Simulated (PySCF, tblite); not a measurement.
# C₂H₄O₂: protonation, NMR shifts, electronic excitations

What do calculations give for the protonation, NMR shifts, electronic excitations of C₂H₄O₂ (`COC=O`)?

Computed with tblite 0.8.0 and PySCF 2.14.0 and routines of our own; the level stands in each step. Atoms count from 0.

## Step 1: The starting structure

8 atoms, charge 0, multiplicity 1; geometry from: start built from the parent or by distance geometry.

## Step 2: Relaxing the molecule with GFN2-xTB

Job settings and geometry (Å):

```
{"job": {"kind": "relax", "xc": "GFN2-xTB", "basis": "xTB"}, "charge": 0, "multiplicity": 1}
C     -1.038600    -0.147500     0.153600
O      0.265000    -0.557200     0.301900
C      1.411000     0.080000    -0.146300
O      1.348400     1.179000    -0.821500
H     -1.238800     0.417000    -0.764500
H     -1.715300    -1.048800     0.134800
H     -1.384800     0.466100     1.020700
H      2.371100    -0.369800     0.072200
```

Launch:

```console
OMP_NUM_THREADS=1 python redox_run.py task.json out
```

The driver reads the jobs from task.json and runs them one after another.

Output:

```text
step      E/eV     max force
  0    -392.36987    6.418
  1    -392.66413    6.741
  2    -392.86666    1.742
  3    -392.90553    0.808
  4    -392.94363    0.967
  5    -392.96833    1.052
  6    -392.99028    0.458
  7    -392.99615    0.223
  8    -393.00117    0.360
  9    -393.00431    0.351
 10    -393.00760    0.199
 11    -393.01114    0.193
 12    -393.01591    0.286
 13    -393.02045    0.327
 14    -393.02291    0.199
 15    -393.02365    0.059
 16    -393.02384    0.053
 17    -393.02396    0.051
 18    -393.02403    0.025
 19    -393.02406    0.015
 20    -393.02407    0.014
 21    -393.02408    0.014
 22    -393.02408    0.007
```

Relaxation path:

```
step  energy from step 0 (eV)  largest force (eV/Å)
   0                   0.0000                6.4176
   1                  -0.2943                6.7412
   2                  -0.4968                1.7419
   3                  -0.5357                0.8080
   4                  -0.5738                0.9666
   5                  -0.5985                1.0525
   6                  -0.6204                0.4577
   7                  -0.6263                0.2233
   8                  -0.6313                0.3602
   9                  -0.6344                0.3512
  10                  -0.6377                0.1990
  11                  -0.6413                0.1931
  12                  -0.6460                0.2857
  13                  -0.6506                0.3271
  14                  -0.6530                0.1987
  15                  -0.6538                0.0590
  16                  -0.6540                0.0535
  17                  -0.6541                0.0512
  18                  -0.6542                0.0250
  19                  -0.6542                0.0145
  20                  -0.6542                0.0144
  21                  -0.6542                0.0140
  22                  -0.6542                0.0073
```

Close pairs (by a distance rule), those that changed most:

```
 bond  before (Å)  after (Å)  change (Å)
C2–O3       1.291      1.195      -0.097
O1–C2       1.386      1.321      -0.065
C0–O1       1.374      1.426      +0.052
C0–H5       1.127      1.088      -0.040
C0–H6       1.117      1.091      -0.026
C2–H7       1.083      1.103      +0.020
C0–H4       1.096      1.091      -0.005
```

The final coordinates are the input of the step that follows.

## Step 3: Harmonic vibrations with GFN2-xTB

Job settings and geometry (Å):

```
{"job": {"kind": "ir", "xc": "GFN2-xTB", "basis": "xTB"}, "charge": 0, "multiplicity": 1}
C     -1.011728    -0.143472     0.152363
O      0.320340    -0.614610     0.345627
C      1.296336     0.115679    -0.163210
O      1.185470     1.132690    -0.780200
H     -1.075039     0.431093    -0.773387
H     -1.654643    -1.019658     0.109178
H     -1.299519     0.491437     0.992093
H      2.256900    -0.374333     0.068406
```

Output:

```text
mode    cm-1     km/mol
  1       4.2      0.38
  2     295.3     15.55
  3     361.3     31.24
  4     739.5     16.05
  5     939.3     11.17
  6     955.5     29.25
  7    1116.0     40.98
  8    1126.8     47.89
  9    1187.5    136.84
 10    1350.5     27.36
 11    1380.9      7.89
 12    1442.0     10.06
 13    1458.1     10.03
 14    1791.7    504.35
 15    2835.0     93.00
 16    2986.8     12.66
 17    2993.7     10.03
 18    3036.1      7.25
ZPE 155.516  H(298)-E 170.662  G(298)-E 81.992 kJ/mol  S 297.40 J/(mol K)
```

Which atoms move in the most intense modes:

```
cm⁻¹  km/mol                               atoms
 361    31.2           O1 28 %, H7 27 %, C2 25 %
 956    29.2           C0 39 %, O1 24 %, C2 16 %
1116    41.0           H6 35 %, H4 24 %, C0 18 %
1127    47.9  H5 33 %, C0 20 %, O1 14 %, H6 14 %
1188   136.8           O1 47 %, C2 20 %, H4 11 %
1350    27.4                             H7 86 %
1792   504.4                    C2 60 %, O3 38 %
2835    93.0                             H7 93 %
```

## Step 4: Optimising the geometry at PBE0-D3(BJ)/def2-SVP

Settings changed since step 3:

```diff
@@ -1,2 +1,2 @@
-{"job": {"kind": "ir", "xc": "GFN2-xTB", "basis": "xTB"}, "charge": 0, "multiplicity": 1}
+{"job": {"xc": "PBE0", "basis": "def2-SVP", "d3": "d3bj", "grid": 1, "kind": "geom"}, "charge": 0, "multiplicity": 1}
 C     -1.011728    -0.143472     0.152363
```

Output:

```text
step   0  E = -228.64129916  max force = 0.009500
step   1  E = -228.64175499  max force = 0.003015
step   2  E = -228.64193471  max force = 0.001725
step   3  E = -228.64207004  max force = 0.003448
step   4  E = -228.64219953  max force = 0.000962
step   5  E = -228.64220676  max force = 0.000397
optimisation converged
```

Run time: 6.8 s. Hardware: 1 thread of AMD EPYC 9R14, shared host.

The steps of the relaxation:

```
step  energy from step 0 (eV)  largest force component (eV/Å)
   0                   0.0000                          0.4885
   1                  -0.0124                          0.1550
   2                  -0.0173                          0.0887
   3                  -0.0210                          0.1773
   4                  -0.0245                          0.0495
   5                  -0.0247                          0.0204
```

Close pairs (by a distance rule), those that changed most:

```
 bond  before (Å)  after (Å)  change (Å)
C0–H4       1.091      1.100      +0.009
C0–H6       1.091      1.100      +0.009
O1–C2       1.321      1.330      +0.009
C0–H5       1.088      1.096      +0.008
C2–H7       1.103      1.111      +0.008
C0–O1       1.426      1.420      -0.006
C2–O3       1.195      1.197      +0.002
```

The final coordinates are the input of the step that follows.

```
                         at the end point                 value
  point group (found at 0.08 Å tolerance)                    Cs
rotational constants (GHz, main isotopes)  20.422, 6.929, 5.349
                        dipole moment (D)                  1.83
```

## Step 5: Harmonic vibrations (C2H4O2): PBE0-D3(BJ)/def2-SVP

Job settings and geometry (Å):

```
{"job": {"xc": "PBE0", "basis": "def2-SVP", "d3": "d3bj", "grid": 2, "kind": "hessian"}, "charge": 0, "multiplicity": 1}
C     -1.003437    -0.178826     0.070846
O      0.310246    -0.710336     0.158727
C      1.300214     0.143893    -0.082847
O      1.169207     1.299903    -0.364337
H     -1.201063     0.210995    -0.938939
H     -1.686596    -1.005008     0.298957
H     -1.143243     0.640248     0.791967
H      2.271438    -0.385236     0.017687
```

Output:

```text
coarse grid: 6824 points
cycle   1  E = -228.4695136825  dE =  5.743e-01  |g| = 8.168e-01  |ddm| = 2.823e+00
cycle   2  E = -228.1502878115  dE =  3.192e-01  |g| = 1.521e+00  |ddm| = 1.701e+00
cycle   3  E = -228.5878652641  dE = -4.376e-01  |g| = 2.380e-01  |ddm| = 1.243e+00
cycle   4  E = -228.5978661274  dE = -1.000e-02  |g| = 7.718e-02  |ddm| = 2.128e-01
cycle   5  E = -228.5989389586  dE = -1.073e-03  |g| = 9.385e-03  |ddm| = 4.963e-02
cycle   6  E = -228.5989580378  dE = -1.908e-05  |g| = 2.781e-03  |ddm| = 1.003e-02
cycle   7  E = -228.5989596256  dE = -1.588e-06  |g| = 5.870e-04  |ddm| = 2.668e-03
final grid: 66320 points
cycle   8  E = -228.6422241755  dE = -5.240e-06  |g| = 1.035e-02  |ddm| = 1.732e-02
cycle   9  E = -228.6421985405  dE =  2.564e-05  |g| = 1.569e-02  |ddm| = 1.673e-02
cycle  10  E = -228.6422441353  dE = -4.559e-05  |g| = 1.892e-03  |ddm| = 1.058e-02
cycle  11  E = -228.6422448199  dE = -6.846e-07  |g| = 2.823e-04  |ddm| = 1.356e-03
cycle  12  E = -228.6422448356  dE = -1.563e-08  |g| = 7.098e-05  |ddm| = 2.634e-04
cycle  13  E = -228.6422448367  dE = -1.092e-09  |g| = 1.348e-05  |ddm| = 6.541e-05
cycle  14  E = -228.6422448367  dE = -3.871e-11  |g| = 3.337e-06  |ddm| = 1.531e-05
converged SCF energy = -228.6422448367

mode    cm-1
  1     120.3
  2     301.4
  3     356.2
  4     797.4
  5     993.3
  6    1051.1
  7    1175.6
  8    1192.8
  9    1285.2
 10    1402.4
 11    1458.3
 12    1459.5
 13    1474.0
 14    1886.9
 15    3061.9
 16    3068.4
 17    3163.8
 18    3207.1
ZPE 164.221  H(298)-E 178.573  G(298)-E 93.917 kJ/mol  S 283.94 J/(mol K)
```

It took 30 s on 1 thread of AMD EPYC 9R14, shared host; peak memory 1.1 GiB.

Zero-point energy 164.22 kJ/mol (xTB gave 155.52).

## Step 6: Single point (C₂H₄O₂): wB97X-D3(BJ)/def2-TZVP

Geometry: PBE0-D3(BJ)/def2-SVP.

Settings changed since step 5:

```diff
@@ -1,2 +1,2 @@
-{"job": {"xc": "PBE0", "basis": "def2-SVP", "d3": "d3bj", "grid": 2, "kind": "hessian"}, "charge": 0, "multiplicity": 1}
+{"job": {"kind": "sp", "xc": "wB97X", "basis": "def2-TZVP", "d3": "d3bj", "grid": 2}, "charge": 0, "multiplicity": 1}
 C     -1.003437    -0.178826     0.070846
```

Output:

```text
coarse grid: 6824 points
cycle   1  E = -229.0700277550  dE =  6.706e-01  |g| = 8.884e-01  |ddm| = 2.017e+00
cycle   2  E = -229.0019542798  dE =  6.807e-02  |g| = 1.151e+00  |ddm| = 9.630e-01
cycle   3  E = -229.2191866464  dE = -2.172e-01  |g| = 1.136e-01  |ddm| = 5.575e-01
cycle   4  E = -229.2209038143  dE = -1.717e-03  |g| = 5.820e-02  |ddm| = 7.029e-02
cycle   5  E = -229.2214779255  dE = -5.741e-04  |g| = 7.672e-03  |ddm| = 3.131e-02
cycle   6  E = -229.2214965494  dE = -1.862e-05  |g| = 2.609e-03  |ddm| = 9.197e-03
cycle   7  E = -229.2214992306  dE = -2.681e-06  |g| = 8.717e-04  |ddm| = 3.364e-03
final grid: 66320 points
cycle   8  E = -229.2204545095  dE = -3.002e-05  |g| = 5.686e-03  |ddm| = 2.289e-02
cycle   9  E = -229.2204539584  dE =  5.511e-07  |g| = 5.975e-03  |ddm| = 4.640e-03
cycle  10  E = -229.2204593652  dE = -5.407e-06  |g| = 3.590e-04  |ddm| = 2.482e-03
cycle  11  E = -229.2204593814  dE = -1.615e-08  |g| = 2.704e-04  |ddm| = 2.945e-04
cycle  12  E = -229.2204593937  dE = -1.227e-08  |g| = 5.595e-05  |ddm| = 1.591e-04
cycle  13  E = -229.2204593944  dE = -7.541e-10  |g| = 2.019e-05  |ddm| = 4.530e-05
converged SCF energy = -229.2204593944
```

Wall time 2.8 s (1 thread of AMD EPYC 9R14, shared host); peak memory 0.56 GiB.

## Step 7: Relaxing the molecule with GFN2-xTB

This step treats C₂H₅O₂+, `C/[O+]=C\O`.

Job settings and geometry (Å):

```
{"job": {"kind": "relax", "xc": "GFN2-xTB", "basis": "xTB"}, "charge": 1, "multiplicity": 1}
C     -0.987200    -0.184900     0.065600
O      0.299500    -0.701700     0.135700
C      1.317700     0.136300    -0.079700
O      1.166700     1.314500    -0.384900
H     -1.204300     0.207200    -0.927600
H     -1.697600    -1.006700     0.290200
H     -1.142800     0.646100     0.781000
H      2.282900    -0.376200     0.022700
H      1.259900     1.818100     0.469700
```

Output:

```text
step      E/eV     max force
  0    -393.00854    6.550
  1    -393.29471    3.080
  2    -393.40271    1.073
  3    -393.43295    0.844
  4    -393.47687    0.980
  5    -393.57579    1.386
  6    -393.62934    1.055
  7    -393.70650    1.308
  8    -393.80032    1.337
  9    -393.90873    1.613
 10    -393.75130    3.300
 11    -394.01624    1.293
 12    -394.05314    0.637
 13    -394.08196    0.517
 14    -394.12328    0.504
 15    -394.13287    0.298
 16    -394.14253    0.290
 17    -394.14788    0.273
 18    -394.15294    0.218
 19    -394.15633    0.208
 20    -394.16041    0.244
 21    -394.16436    0.238
 22    -394.16804    0.214
 23    -394.17083    0.150
 24    -394.17296    0.131
 25    -394.17477    0.144
 26    -394.17603    0.108
 27    -394.17655    0.051
 28    -394.17667    0.030
 29    -394.17671    0.018
 30    -394.17675    0.015
 31    -394.17677    0.010
 32    -394.17677    0.006
 33    -394.15123    0.800
 34    -394.17132    0.394
 35    -394.17832    0.229
 36    -394.17910    0.136
 37    -394.17966    0.063
 38    -394.17974    0.035
 39    -394.17979    0.017
 40    -394.17980    0.013
 41    -394.17981    0.016
 42    -394.17982    0.012
 43    -394.17983    0.010
```

Relaxation path: (not every step is listed)

```
step  energy from step 0 (eV)  largest force (eV/Å)
   0                   0.0000                6.5500
   1                  -0.2862                3.0799
   2                  -0.3942                1.0731
   3                  -0.4244                0.8439
   4                  -0.4683                0.9800
   5                  -0.5673                1.3855
   6                  -0.6208                1.0553
   7                  -0.6980                1.3083
   8                  -0.7918                1.3367
  11                  -1.0077                1.2930
  14                  -1.1147                0.5040
  17                  -1.1393                0.2735
  20                  -1.1519                0.2441
  23                  -1.1623                0.1502
  26                  -1.1675                0.1078
  29                  -1.1682                0.0181
  32                  -1.1682                0.0064
  35                  -1.1698                0.2295
  38                  -1.1712                0.0345
  39                  -1.1713                0.0171
  40                  -1.1713                0.0134
  41                  -1.1713                0.0157
  42                  -1.1713                0.0122
  43                  -1.1713                0.0100
```

Distances of close pairs at the start and the end, largest changes first:

```
 bond  before (Å)  after (Å)  change (Å)
O1–C2       1.336      1.245      -0.091
C2–O3       1.226      1.280      +0.054
C0–O1       1.388      1.433      +0.045
O3–H8       0.996      0.975      -0.022
C0–H5       1.109      1.090      -0.020
C0–H6       1.108      1.090      -0.017
C0–H4       1.090      1.092      +0.003
C2–H7       1.098      1.096      -0.001
```

The next job starts from the end point, and lists it.

## Step 8: Infrared spectrum with GFN2-xTB

Job settings and geometry (Å):

```
{"job": {"kind": "ir", "xc": "GFN2-xTB", "basis": "xTB"}, "charge": 1, "multiplicity": 1}
C     -1.087863    -0.252646     0.027801
O      0.285712    -0.660437    -0.008940
C      1.233529     0.145394     0.032454
O      1.064986     1.412120     0.105855
H     -1.434225    -0.094493    -0.996011
H     -1.642428    -1.082065     0.466059
H     -1.221462     0.662180     0.605411
H      2.229781    -0.310848     0.003449
H      1.855079     1.981584     0.146793
```

Output:

```text
mode    cm-1     km/mol
  1      18.2      3.96
  2     266.3      7.99
  3     422.4     92.70
  4     636.0    148.92
  5     681.6      3.65
  6     908.4     47.82
  7     925.3      1.03
  8    1062.6    112.86
  9    1083.1      2.43
 10    1132.5     47.37
 11    1294.2     35.73
 12    1304.2    139.62
 13    1367.4     48.52
 14    1389.3     33.52
 15    1403.5     36.24
 16    1601.7    474.60
 17    2941.8     20.00
 18    2996.2     12.46
 19    3021.0      5.25
 20    3039.1     16.51
 21    3354.8    314.81
ZPE 184.522  H(298)-E 200.070  G(298)-E 112.293 kJ/mol  S 294.41 J/(mol K)
```

The strongest bands and the atoms that carry them (share of the mass-weighted mode):

```
cm⁻¹  km/mol                      atoms
 422    92.7  O1 28 %, C2 23 %, H7 21 %
 636   148.9                    H8 85 %
 908    47.8           C0 46 %, O1 31 %
1063   112.9                    H8 60 %
1304   139.6  C2 37 %, O3 27 %, O1 17 %
1367    48.5  H4 29 %, H6 28 %, H5 25 %
1602   474.6           C2 65 %, O1 26 %
3355   314.8                    H8 94 %
```

## Step 9: Optimising the geometry at PBE0-D3(BJ)/def2-SVP

This step treats C2H5O2+, `C/[O+]=C\O`.

Settings changed since step 8:

```diff
@@ -1,2 +1,2 @@
-{"job": {"kind": "ir", "xc": "GFN2-xTB", "basis": "xTB"}, "charge": 1, "multiplicity": 1}
+{"job": {"xc": "PBE0", "basis": "def2-SVP", "d3": "d3bj", "grid": 1, "kind": "geom"}, "charge": 1, "multiplicity": 1}
 C     -1.087863    -0.252646     0.027801
```

Output:

```text
step   0  E = -228.95378196  max force = 0.016124
step   1  E = -228.95508772  max force = 0.006760
step   2  E = -228.95381931  max force = 0.018878
step   3  E = -228.95494476  max force = 0.006883
step   4  E = -228.95519115  max force = 0.002508
step   5  E = -228.95522241  max force = 0.002223
step   6  E = -228.95523966  max force = 0.000584
step   7  E = -228.95524137  max force = 0.000376
optimisation converged
```

It took 9.6 s on 1 thread of AMD EPYC 9R14, shared host.

Relaxation path: (the energy doesn't fall at every step)

```
step  energy from step 0 (eV)  largest force component (eV/Å)
   0                   0.0000                          0.8291
   1                  -0.0355                          0.3476
   2                  -0.0010                          0.9707
   3                  -0.0316                          0.3539
   4                  -0.0383                          0.1290
   5                  -0.0392                          0.1143
   6                  -0.0397                          0.0300
   7                  -0.0397                          0.0193
```

Close pairs (by a distance rule), those that changed most:

```
 bond  before (Å)  after (Å)  change (Å)
C0–O1       1.433      1.462      +0.029
C2–O3       1.280      1.273      -0.007
C0–H6       1.090      1.096      +0.006
C2–H7       1.096      1.102      +0.006
C0–H4       1.092      1.098      +0.005
C0–H5       1.090      1.094      +0.004
O1–C2       1.245      1.248      +0.003
O3–H8       0.975      0.975      +0.000
```

The next job starts from the end point, and lists it.

```
                         at the end point                 value
  point group (found at 0.08 Å tolerance)                    C1
rotational constants (GHz, main isotopes)  19.744, 6.411, 4.998
```

(Part 1 of 4 ends here.)
